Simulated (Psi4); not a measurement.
# wB97X-V/def2-SVP run of C3H5F (allyl fluoride)

Aim: the vertical singlet–triplet gap of C3H5F (allyl fluoride) at wB97X-V/def2-SVP, from 2 runs. 

The results are computed with Psi4 1.11.

2 further runs of the same task are left out: 2 set aside as unsound or not needed.

## Step 1: Starting point

C3H5F has 9 atoms, charge 0, and is taken as a singlet. As SMILES, `C=CCF`. Geometry: relaxed at PBE0-D4/def2-TZVP. This is one conformer, not always the lowest.

Bond lengths: C1–C2 1.324 Å, C2–C3 1.486 Å, C3–F4 1.387 Å, C1–H5 1.084 Å, C1–H6 1.086 Å, C2–H7 1.087 Å, C3–H8 1.096 Å, C3–H9 1.094 Å. Some angles: C1–C2–C3 123.6°, C2–C3–F4 110.3°, C1–C2–H7 120.6°, C3–C2–H7 115.9°, C2–C1–H5 121.7°, C2–C1–H6 121.3°, C2–C3–H8 111.1°, C2–C3–H9 111.2°, F4–C3–H8 106.9°, F4–C3–H9 108.2°.

## Step 2: A single-point energy at wB97X-V/def2-SVP

Contents of job.inp:

```
memory 1600 mb

molecule geom {
  C     -0.578000     1.122500    -0.608000
  C      0.352500     0.215400    -0.353400
  C      0.200500    -0.852800     0.668500
  F      0.430500    -2.098200     0.102300
  H     -0.422500     1.909200    -1.336700
  H     -1.531700     1.114000    -0.089100
  H      1.299800     0.230700    -0.886500
  H      0.929800    -0.730800     1.477200
  H     -0.806800    -0.852300     1.094700
  units angstrom
  symmetry c1
  no_reorient
  no_com
}

set {
  basis                def2-SVP
  puream               true
  e_convergence        1e-09
  d_convergence        1e-08
  scf_type             pk
  dft_radial_points    99
  dft_spherical_points 590
}

E, wfn = energy("wb97x-v", return_wfn=True)
print_variables()
```

Command:

```bash
$ psi4 -i job.inp -o job.out -n 1
```

job.out:

```text
Psi4 1.11 release

   => Loading Basis Set <=

    Name: DEF2-SVP
    Role: ORBITAL
    Keyword: BASIS

         ---------------------------------------------------------
                                   SCF
                              RKS Reference
                        1 Threads,   1525 MiB Core
         ---------------------------------------------------------

  ==> Geometry <==

    Molecular point group: c1
    Full point group: C1

    Geometry (in Angstrom), charge = 0, multiplicity = 1:

       Center              X                  Y                   Z               Mass
    ------------   -----------------  -----------------  -----------------  -----------------
         C           -0.578000000000     1.122500000000    -0.608000000000    12.000000000000
         C            0.352500000000     0.215400000000    -0.353400000000    12.000000000000
         C            0.200500000000    -0.852800000000     0.668500000000    12.000000000000
         F            0.430500000000    -2.098200000000     0.102300000000    18.998403162730
         H           -0.422500000000     1.909200000000    -1.336700000000     1.007825032230
         H           -1.531700000000     1.114000000000    -0.089100000000     1.007825032230
         H            1.299800000000     0.230700000000    -0.886500000000     1.007825032230
         H            0.929800000000    -0.730800000000     1.477200000000     1.007825032230
         H           -0.806800000000    -0.852300000000     1.094700000000     1.007825032230

  Running in c1 symmetry.

  Rotational constants: A =      0.86944  B =      0.12485  C =      0.12064 [cm^-1]
  Rotational constants: A =  26065.01912  B =   3742.88042  C =   3616.72994 [MHz]
  Nuclear repulsion =  114.580608246719862

  Charge       = 0
  Multiplicity = 1
  Electrons    = 32
  Nalpha       = 16
  Nbeta        = 16

  ==> Algorithm <==

  SCF Algorithm Type is PK.
  DIIS enabled.
  MOM disabled.
  Fractional occupation disabled.
  Guess Type is SAD.
  Energy threshold   = 1.00e-09
  Density threshold  = 1.00e-08
  Integral threshold = 1.00e-12

  ==> Primary Basis <==

  Basis Set: DEF2-SVP
    Blend: DEF2-SVP
    Number of shells: 39
    Number of basis functions: 81
    Number of Cartesian functions: 85
    Spherical Harmonics?: true
    Max angular momentum: 2

  ==> DFT Potential <==

   => LibXC <=

    Version 7.1.2

   => Composite Functional: WB97X-V <=

    wB97X-V Hyb-GGA Exchange-Correlation Functional

    Deriv               =              1
    GGA                 =           TRUE
    Meta                =          FALSE

    Exchange Hybrid     =           TRUE
    MP2 Hybrid          =          FALSE

   => Exchange-Correlation Functionals <=

    1.0000   wB97X-V range-separated functional

   => Exact (HF) Exchange <=

    0.8330            HF,LR [omega = 0.3000]
    0.1670               HF

   => LibXC Density Thresholds  <==

    XC_HYB_GGA_XC_WB97X_V:  1.00E-14

   => VV10 Non-Local Parameters <=

    VV10 B              =     6.0000E+00
    VV10 C              =     1.0000E-02

   => Molecular Quadrature <=

    Radial Scheme          =       TREUTLER
    Pruning Scheme         =           NONE
    Nuclear Scheme         =       TREUTLER

    Blocking Scheme        =         OCTREE
    BS radius alpha        =              1
    Pruning alpha          =              1
    Radial Points          =             99
    Spherical Points       =            590
    Total Points           =         497499
    Total Blocks           =           3569
    Max Points             =            256
    Max Functions          =             80
    Weights Tolerance      =       1.00E-15

  ==> Integral Setup <==

  Using in-core PK algorithm.
   Calculation information:
      Number of atoms:                   9
      Number of AO shells:              39
      Number of primitives:             73
      Number of atomic orbitals:        85
      Number of basis functions:        81

      Integral cutoff                 1.00e-12
      Number of threads:                 1

  Performing in-core PK
  Using 16548543 doubles for integral storage.
  We computed 290642 shell quartets total.
  Whereas there are 304590 unique shell quartets.

  Computing range-separated integrals for PK
  We computed 290642 wK shell quartets total.
  Whereas there are 304590 wK unique shell quartets.

  ==> DiskJK: Disk-Based J/K Matrices <==

    J tasked:                  Yes
    K tasked:                  Yes
    wK tasked:                 Yes
    Omega:               3.000E-01
    Memory [MiB]:              328
    Schwarz Cutoff:          1E-12

  Cached 50.0% of DFT collocation blocks in 0.493 [GiB].

  Minimum eigenvalue in the overlap matrix is 2.4449559269E-03.
  Reciprocal condition number of the overlap matrix is 4.4044130701E-04.
    Using symmetric orthogonalization.

  ==> Pre-Iterations <==

  SCF Guess: Superposition of Atomic Densities via on-the-fly atomic UHF (no occupation information).

   -------------------------
    Irrep   Nso     Nmo
   -------------------------
     A         81      81
   -------------------------
    Total      81      81
   -------------------------

  ==> Iterations <==

                        Total Energy        Delta E     RMS |[F,P]|

   @RKS iter SAD:  -216.22126236841794   -2.16221e+02   0.00000e+00
   @RKS iter   1:  -216.80243577492337   -5.81173e-01   5.21941e-03 ADIIS/DIIS
   @RKS iter   2:  -216.86943429760274   -6.69985e-02   3.16853e-03 ADIIS/DIIS
   @RKS iter   3:  -216.89957892762041   -3.01446e-02   4.03820e-04 ADIIS/DIIS
   @RKS iter   4:  -216.89996808815519   -3.89161e-04   2.21216e-04 ADIIS/DIIS
   @RKS iter   5:  -216.90009785170909   -1.29764e-04   3.84943e-05 DIIS
   @RKS iter   6:  -216.90010310614949   -5.25444e-06   8.12876e-06 DIIS
   @RKS iter   7:  -216.90010344085104   -3.34702e-07   2.89318e-06 DIIS
   @RKS iter   8:  -216.90010350269466   -6.18436e-08   9.80016e-07 DIIS
   @RKS iter   9:  -216.90010350749165   -4.79699e-09   3.53571e-07 DIIS
   @RKS iter  10:  -216.90010350843724   -9.45590e-10   6.87574e-08 DIIS
   @RKS iter  11:  -216.90010350848064   -4.34000e-11   1.26860e-08 DIIS
   @RKS iter  12:  -216.90010350848206   -1.42109e-12   3.08492e-09 DIIS
  Energy and wave function converged.

  ==> Post-Iterations <==

   Electrons on quadrature grid:
      Ntotal   =   32.0000005705 ; deviation = 5.705e-07

    Orbital Energies [Eh]
    ---------------------

    Doubly Occupied:

       1A    -24.732573     2A    -10.356249     3A    -10.293264
       4A    -10.292293     5A     -1.287108     6A     -0.925703
       7A     -0.807132     8A     -0.691855     9A     -0.617600
      10A     -0.597260    11A     -0.582766    12A     -0.540405
      13A     -0.494309    14A     -0.445657    15A     -0.437671
      16A     -0.380579

    Virtual:

      17A      0.086282    18A      0.162853    19A      0.172681
      20A      0.191877    21A      0.230735    22A      0.240986
      23A      0.263330    24A      0.359445    25A      0.441248
      26A      0.501985    27A      0.528125    28A      0.538018
      29A      0.580143    30A      0.620617    31A      0.647619
      32A      0.690874    33A      0.723959    34A      0.741858
      35A      0.752596    36A      0.771419    37A      0.778745
      38A      0.789473    39A      0.810252    40A      0.903226
      41A      0.954823    42A      1.193760    43A      1.223815
      44A      1.301601    45A      1.308849    46A      1.359369
      47A      1.430055    48A      1.489913    49A      1.549814
      50A      1.714921    51A      1.730575    52A      1.762340
      53A      1.809757    54A      1.837685    55A      1.863633
      56A      1.899776    57A      1.913942    58A      1.966537
      59A      1.993963    60A      2.014461    61A      2.044572
      62A      2.105118    63A      2.212134    64A      2.283416
      65A      2.322060    66A      2.386725    67A      2.496173
      68A      2.525193    69A      2.620677    70A      2.658201
      71A      2.831337    72A      2.894177    73A      2.919303
      74A      3.035524    75A      3.143188    76A      3.244072
      77A      3.257026    78A      3.397006    79A      3.479672
      80A      3.513858    81A      3.881700

    Final Occupation by Irrep:
              A
    DOCC [    16 ]
    NA   [    16 ]
    NB   [    16 ]

  @RKS Final Energy:  -216.90010350848206

   => Energetics <=

    Nuclear Repulsion Energy =            114.5806082467198621
    One-Electron Energy =                -522.7921119205093419
    Two-Electron Energy =                 211.0413787487247532
    DFT Exchange-Correlation Energy =     -19.8584607312805694
    Empirical Dispersion Energy =           0.0000000000000000
    VV10 Nonlocal Energy =                  0.1284821478632362
    Total Energy =                       -216.9001035084820614

Computation Completed

Properties will be evaluated at   0.000000,   0.000000,   0.000000 [a0]

Properties computed using the SCF density matrix

 Multipole Moments:

 ------------------------------------------------------------------------------------
     Multipole            Electronic (a.u.)      Nuclear  (a.u.)        Total (a.u.)
 ------------------------------------------------------------------------------------

 L = 1.  Multiply by 2.5417464519 to convert [e a0] to [Debye]
 Dipole X            :         -6.1356916            6.0340845           -0.1016072
 Dipole Y            :         27.6941953          -27.0276189            0.6665764
 Dipole Z            :          1.3374435           -1.0905609            0.2468826
 Magnitude           :                                                    0.7180523

 ------------------------------------------------------------------------------------

	total time  =        103 seconds =       1.72 minutes

  Variable Map:
  ----------------------------------------------------------------------------
  "CURRENT ENERGY"              =>    -216.900103508482
  "CURRENT REFERENCE ENERGY"    =>    -216.900103508482
  "DD SOLVATION ENERGY"         =>       0.000000000000
  "DFT FUNCTIONAL TOTAL ENERGY" =>    -216.900103508482
  "DFT TOTAL ENERGY"            =>    -216.900103508482
  "DFT VV10 ENERGY"             =>       0.128482147863
  "DFT XC ENERGY"               =>     -19.858460731281
  "GRID ELECTRONS ALPHA"        =>      16.000000285273
  "GRID ELECTRONS BETA"         =>      16.000000285273
  "GRID ELECTRONS TOTAL"        =>      32.000000570547
  "NUCLEAR REPULSION ENERGY"    =>     114.580608246720
  "ONE-ELECTRON ENERGY"         =>    -522.792111920509
  "PCM POLARIZATION ENERGY"     =>       0.000000000000
  "PE ENERGY"                   =>       0.000000000000
  "SCF ITERATION ENERGY"        =>    -216.900103508482
  "SCF ITERATIONS"              =>      12.000000000000
  "SCF TOTAL ENERGY"            =>    -216.900103508482
  "TWO-ELECTRON ENERGY"         =>     211.041378748725
  "XC GRID RADIAL POINTS"       =>      99.000000000000
  "XC GRID SPHERICAL POINTS"    =>     590.000000000000
  "XC GRID TOTAL POINTS"        =>  497499.000000000000

  Array Variable Map:
  ----------------------------------------------------------------------------
  "CURRENT DIPOLE"              =>      -0.101607152295 ... 0.246882587066 1 by 3
  "SCF DIPOLE"                  =>      -0.101607152295 ... 0.246882587066 1 by 3
  "SCF TOTAL ENERGIES"          =>    -216.221262368418 ... -216.900103508482 1 by 13

    Psi4 run time: 0:01:43.12
```

It took 1.7 min on 1 thread of Intel Xeon Platinum 8488C (Sapphire Rapids), shared host; peak memory 0.88 GiB.

(Part 1 of 2 ends here.)
